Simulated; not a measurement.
**Interaction energy ladder**

The pair of NH4⁺ (SMILES [NH4+], atoms 1–5) and OCS (SMILES O=C=S, atoms 6–8), both closed shells, in one local arrangement (a lower one may exist), relaxed at PBE0-D4/def2-TZVP:

```xyz
8
angstrom
N 0.0105 0.0082 -1.4233
H 0.9549 0.3968 -1.4567
H -0.2689 -0.1614 -0.4298
H -0.0095 -0.8743 -1.9382
H -0.6418 0.6668 -1.8536
O 0.9338 0.5531 3.0272
C 0.0934 0.0526 2.4374
S -1.0724 -0.6419 1.6371
```

Program: an electronic-structure code. Basis: def2-TZVPPD, with def2-QZVPPD for the basis limit. Cores are frozen in the correlated methods. B3LYP uses VWN-RPA correlation. Extrapolation: Hartree–Fock as exp(−7.88 √X), correlation as X^−2.97. Interaction energies count from these two fragments, frozen as in the pair, with the counterpoise correction; negative means bound.

(1) What is the interaction energy by CCSD(T) at an estimated basis limit (MP2 extrapolated from triple and quadruple zeta, plus CCSD(T) − MP2 in triple zeta)? (An estimate is asked for; the value comes from the calculation.)

(2) Which atoms make the shortest contact between the fragments?

The T1 diagnostic stays at or below 0.020.

## Answers

(1) The calculation gives: -6.51 kcal/mol. Hartree–Fock alone gives -3.18 kcal/mol at the basis limit. It counts from the two fragments frozen as in the pair.

The same quantity by other methods in triple zeta, and each one's difference from that estimate:
```json
{"method": "PBE-D4", "E_int (kcal/mol)": "-8.23", "difference": "-1.72"}
{"method": "revPBE-D4", "E_int (kcal/mol)": "-7.90", "difference": "-1.39"}
{"method": "BLYP-D4", "E_int (kcal/mol)": "-7.66", "difference": "-1.15"}
{"method": "r2SCAN-D4", "E_int (kcal/mol)": "-6.88", "difference": "-0.37"}
{"method": "B97M-V", "E_int (kcal/mol)": "-6.86", "difference": "-0.35"}
{"method": "PBE0-D4", "E_int (kcal/mol)": "-7.47", "difference": "-0.95"}
{"method": "B3LYP-D4", "E_int (kcal/mol)": "-7.21", "difference": "-0.70"}
{"method": "HSE06-D4", "E_int (kcal/mol)": "-7.47", "difference": "-0.96"}
{"method": "wB97X-V", "E_int (kcal/mol)": "-6.58", "difference": "-0.07"}
{"method": "wB97M-V", "E_int (kcal/mol)": "-6.56", "difference": "-0.05"}
{"method": "B2PLYP", "E_int (kcal/mol)": "-6.06", "difference": "0.45"}
{"method": "HF", "E_int (kcal/mol)": "-3.06", "difference": "3.46"}
{"method": "MP2", "E_int (kcal/mol)": "-6.44", "difference": "0.07"}
{"method": "CCSD", "E_int (kcal/mol)": "-5.63", "difference": "0.88"}
{"method": "CCSD(T)", "E_int (kcal/mol)": "-6.03", "difference": "0.48"}
```
Differences are method less estimate.

(2) H3 and S8, 2.27 Å apart.

Energy to bend the free fragments (PBE0-D4 minima) into their shapes in the pair, CCSD(T)/def2-TZVPPD: NH4⁺ 0.26 kcal/mol; OCS 0.27 kcal/mol. This must be added to the interaction energy to get the binding energy from relaxed fragments.

Basis-set superposition shift (counterpoise-corrected less uncorrected): CCSD(T) 0.56; MP2 0.56; HF 0.05; PBE0-D4 0.05; wB97M-V 0.06 kcal/mol.

For scale, one of the runs: CCSD(T)/def2-TZVPPD, 233 basis functions, launched by `dft run in.yaml --threads 4 --pin off --events-out ev --progress --plain --max-ram 9574MiB`. Hardware: 4 CPU threads of an Intel Xeon Platinum 8488C, shared host. Wall time 39 s; peak host memory 4.2 GiB.
